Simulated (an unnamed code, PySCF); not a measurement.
The pair A = C2H2 (SMILES C#C) (first 4 atoms), B = C2H2 (SMILES C#C); geometry from B3LYP-D3(BJ)/def2-TZVP.
(charge 0, multiplicity 1):
```csv
atom,x (Å),y (Å),z (Å)
C,0.0274,-0.0638,-1.1616
C,-0.0176,0.0086,0.0329
H,0.0669,-0.1278,-2.2216
H,-0.0559,0.0714,1.0955
C,-0.3576,0.5095,3.8043
C,0.3464,-0.4551,3.7201
H,-0.9822,1.3662,3.8830
H,0.9710,-1.3121,3.6451
```

Correlated levels freeze the cores. Rows in 6-31G* carry no dispersion term and start afresh at each structure (6-31G* with six Cartesian d functions).

Codes used: unnamed code (Gaussian orbitals); PySCF for 6-31G* rows. Each number belongs to the level named beside it.

Total energies (hartree), monomers frozen at their geometry in the pair:

```csv
structure,HF/aug-cc-pVDZ,B3LYP/6-31G*,MP2/aug-cc-pVDZ
AB,-153.6583583,-154.6535811,-154.1849602
A in the pair's basis,-76.8289112,-77.3256541,-77.0912633
B in the pair's basis,-76.8288557,-77.3263486,-77.0916434
A,-76.8286569,-77.3255193,-77.0906607
B,-76.8286705,-77.3255024,-77.0905855
```

Work out the interaction energy without and with the counterpoise correction, and the superposition error, for each level.


E(AB) − E(A) − E(B), times 627.509 kcal/mol, with the monomers in their own basis and then in the pair's basis:
- HF/aug-cc-pVDZ: -0.65 uncorrected, -0.37 corrected; the monomers gain 0.28 kcal/mol from borrowed functions
- B3LYP/6-31G*: -1.61 uncorrected, -0.99 corrected; the monomers gain 0.62 kcal/mol from borrowed functions
- MP2/aug-cc-pVDZ: -2.33 uncorrected, -1.29 corrected; the monomers gain 1.04 kcal/mol from borrowed functions

The unnamed code is a quantum-chemistry and plane-wave program.
